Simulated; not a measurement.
fcc Ca, treated with LDA (plane waves, PAW).

Run with plane-wave cutoff 520 eV, 20×20×20 k mesh, Fermi–Dirac smearing of 0.038 eV width, scalar-relativistic PAW data made under PBE.

Computed at the level's own relaxed cell.

Hill averages of the elastic tensor: K = 18.9 GPa, G = 7.4 GPa. Volume 38.013 Å³/atom, mean atomic mass 40.078 u.

Question: Work out the density, the sound velocities of a polycrystal and the elastic Debye temperature at this level.

Answer: ρ = 1.66054 × 40.078/38.013 = 1.751 g/cm³. v_l = √[(K + 4G/3)/ρ] = 4.053 km/s and v_t = √(G/ρ) = 2.056 km/s. The mean follows from 3/v_m³ = 1/v_l³ + 2/v_t³: v_m = 2.304 km/s. Θ_D = (ħ/k_B) v_m (6π²/V)^(1/3) = 76.38 K Å s/km × 2.304 × 1.1592 Å⁻¹ = 204 K, counting all atoms of the cell.
